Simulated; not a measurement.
**AlH4PSi: active-space calculation from a Python script**

Aim: an active-space calculation, for AlH4PSi, run from a script.

All numbers are computed with the Python package of the program. Level of theory: SC-NEVPT2/6-31G*.

**1. Starting point**

Bond lengths: Al1–Si2 2.352 Å, Al1–P3 2.269 Å, Si2–P3 2.176 Å, Al1–H4 1.577 Å, Si2–H5 1.483 Å, Si2–H6 1.478 Å, P3–H7 1.473 Å. Angles: Al1–Si2–P3 60.0°, Al1–Si2–H5 115.1°, Al1–Si2–H6 115.2°, P3–Si2–H5 114.2°, P3–Si2–H6 115.3°, H5–Si2–H6 121.7°, Si2–Al1–P3 56.1°, Si2–Al1–H4 148.9°, P3–Al1–H4 154.7°, Al1–P3–Si2 63.9°, Al1–P3–H7 93.4°, Si2–P3–H7 95.0°.

The script reads alh4psi.xyz:

```xyz
7

Al   -1.16520   -0.59990   -0.52140
Si    0.35710    0.89820    0.46400
P     0.60890   -1.24530    0.73800
H    -2.40410   -0.83980   -1.46650
H     1.33130    1.51090   -0.47130
H    -0.15360    1.62890    1.64290
H     1.48690   -1.42090   -0.43140
```

**2. The script**

File run_cas.py:

```python
"""Static correlation in AlH4PSi: natural occupations of an active space."""

import dft as az

mol = az.Crystal.molecule_from_extxyz("alh4psi.xyz")

job = (
    mol.calculation()
    .basis(gaussian="6-31G*")
    .correlation(active_electrons=4, active_orbitals=4)
)
for method in ["sc_nevpt2"]:
    r = (job if method is None else job.correlation(method)).run(threads=1).report
    space = r["configurations"]
    state = space["states"][0]
    print(method or "casscf", f"total {r['free_energy_ev'] / 27.211386246:.6f} Ha, active-space state {state['energy']['hartree']:.6f} Ha, mean field {r['reference_energy_ev'] / 27.211386246:.6f} Ha")
    print("  determinants", state["n_determinants"], " natural occupations", [round(n, 3) for n in space["natural_occupations"]])
```

**3. What the engine is handed**

The engine receives this input:

```yaml
crystal:
  periodic: [false, false, false]
  atoms:
    - { symbol: Al, position_ang: [-1.1652, -0.5999, -0.5214] }
    - { symbol: Si, position_ang: [0.3571, 0.8982, 0.464] }
    - { symbol: P, position_ang: [0.6089, -1.2453, 0.738] }
    - { symbol: H, position_ang: [-2.4041, -0.8398, -1.4665] }
    - { symbol: H, position_ang: [1.3313, 1.5109, -0.4713] }
    - { symbol: H, position_ang: [-0.1536, 1.6289, 1.6429] }
    - { symbol: H, position_ang: [1.4869, -1.4209, -0.4314] }
basis:
  gaussian:
    orbitals: "6-31G*"
correlation:
  method: sc_nevpt2
  active_space:
    window:
      electrons: 4
      orbitals: 4
```

**4. The run**

The run is started by

```
python run_cas.py
```

Log:

```text
sc_nevpt2 total -874.047379 Ha, active-space state -873.842822 Ha, mean field -873.812525 Ha
  determinants 36  natural occupations [1.98, 1.974, 0.027, 0.02]
```

Wall time 7.2 s (1 thread of Arm Neoverse V1, shared host); peak memory 0.2 GiB.

**5. What the engine kept of the run**

From the engine's report, whether the script printed it or not:

```tsv
item	value
SCF cycles in all	11
orbitals	65
total energy (eV)	-23784.04083
```

**6. Results**

| quantity | value |
| --- | --- |
| total energy | -23784.0408 eV |
| natural occupations | 1.98, 1.974, 0.027, 0.02 |

**Reading.** The natural occupations stay near whole numbers, so one determinant describes the state well. The geometry is a force-field or estimated start, not a minimum of this method, and the basis set is short of its limit. The active space starts as a window about the frontier orbitals and is then optimised, not chosen by chemistry.
